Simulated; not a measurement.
This script for a comparison of dispersion corrections of C5H5N, SMILES N#CC1C=CC1 with the program through its Python package holds a mistake.

Script `disp.py`:
```python
"""Dispersion corrections for C5H5N."""

import dft as az

geometry_ang = [
    ("N", (2.8977, -0.389, -0.457)),
    ("C", (1.7566, -0.1946, -0.5492)),
    ("C", (0.3376, 0.0663, -0.6799)),
    ("C", (-0.5468, -1.0578, -0.1615)),
    ("C", (-1.172, -0.2746, 0.7371)),
    ("C", (-0.2921, 0.9225, 0.447)),
    ("H", (0.0728, 0.4238, -1.6837)),
    ("H", (-0.6602, -2.0971, -0.4588)),
    ("H", (-1.9685, -0.4423, 1.4574)),
    ("H", (-0.8084, 1.8215, 0.0909)),
    ("H", (0.3834, 1.2212, 1.2577)),
]
c5h5n = az.Crystal.molecule()
for symbol, xyz in geometry_ang:
    c5h5n = c5h5n.atom(symbol, xyz)

setup = c5h5n.calculation()
for name in ["b3lyp", "blyp"]:
    for correction in ("d3bj", "d4"):
        r = setup.functional(name, dispersion=correction).run().report
        print(f"{name:8s} {correction:5s} total {r['free_energy_ev']:.5f} eV, of which dispersion {1000 * r['dispersion']['energy']['ev']:.2f} meV")
```

```console
$ python disp.py
Traceback (most recent call last):
  File "disp.py", line 25, in <module>
    r = setup.functional(name, dispersion=correction).run().report
        ~~~~~~~~~~~~~~~~~~~~~~~~~~~~~~~~~~~~~~~~~~~~~~~~~^^
  ...
dft.RefusalError: crystal.periodic: [false, false, false] — plane waves serve no molecule in free space; run it in a periodic box (the manual's SCF settings, § Molecules in a box). Leave crystal.periodic out and type crystal.lattice, kpoints, scf.occupations.method, an open shell's moments and, for an ion, output.charged_corrections. Or set basis.gaussian
$ echo $?
1
```
(Library frames cut from the traceback.)

Find the fault and give the corrected script.

The fault: no basis is stated. The correction:

Script `disp.py`:
```python
"""Dispersion corrections for C5H5N."""

import dft as az

geometry_ang = [
    ("N", (2.8977, -0.389, -0.457)),
    ("C", (1.7566, -0.1946, -0.5492)),
    ("C", (0.3376, 0.0663, -0.6799)),
    ("C", (-0.5468, -1.0578, -0.1615)),
    ("C", (-1.172, -0.2746, 0.7371)),
    ("C", (-0.2921, 0.9225, 0.447)),
    ("H", (0.0728, 0.4238, -1.6837)),
    ("H", (-0.6602, -2.0971, -0.4588)),
    ("H", (-1.9685, -0.4423, 1.4574)),
    ("H", (-0.8084, 1.8215, 0.0909)),
    ("H", (0.3834, 1.2212, 1.2577)),
]
c5h5n = az.Crystal.molecule()
for symbol, xyz in geometry_ang:
    c5h5n = c5h5n.atom(symbol, xyz)

setup = c5h5n.calculation().basis(gaussian="def2-SVP")
for name in ["b3lyp", "blyp"]:
    for correction in ("d3bj", "d4"):
        r = setup.functional(name, dispersion=correction).run().report
        print(f"{name:8s} {correction:5s} total {r['free_energy_ev']:.5f} eV, of which dispersion {1000 * r['dispersion']['energy']['ev']:.2f} meV")
```

After the fix:

Running `python disp.py` prints:
```text
b3lyp    d3bj  total -6749.62087 eV, of which dispersion -420.19 meV
b3lyp    d4    total -6749.57385 eV, of which dispersion -373.18 meV
blyp     d3bj  total -6746.87492 eV, of which dispersion -516.60 meV
blyp     d4    total -6746.88175 eV, of which dispersion -523.43 meV
```

What to keep in mind:
- Total energies depend on the basis set; only differences at equal settings carry meaning.
- The geometry is a force-field or estimated start, not a minimum of this method, and the basis set is short of its limit. D4 holds the three-body term, and d3bj doesn't.
- b3lyp holds the VWN-RPA fit, as in Gaussian; the form of ORCA and Turbomole is b3lyp5.
- Timing: 12 s on 1 thread of Arm Neoverse V2, on a shared host, peak memory 0.25 GiB.
